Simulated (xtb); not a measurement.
Here is a job for xtb.
```
$ xtb mol.xyz --gfn 0 --chrg 0 --uhf 1 --json

# file mol.xyz
9

H     -0.00306512     0.07735829     2.15139521
N     -0.00173582     0.06478905     1.14577413
C     -0.00544177     1.14296516     0.34032033
C      0.00416020    -1.05198339     0.35633521
C     -0.00219146     0.77883833    -0.96507126
C      0.00402130    -0.64308464    -0.94873942
H      0.00794089    -2.03683772     0.77993376
H     -0.00387345     1.41173950    -1.82730995
H      0.00785878    -1.26619621    -1.82150703
```

**Question.** Predict the partial charges in atom order from GFN0-xTB (xtb 6.7.1).

**Answer.** H1 0.33, N2 -0.78, C3 0.19, C4 0.23, C5 -0.08, C6 -0.12, H7 0.05, H8 0.09, H9 0.09

**Question.** What total energy does GFN0-xTB give?

**Answer.** -26.964816 Ry
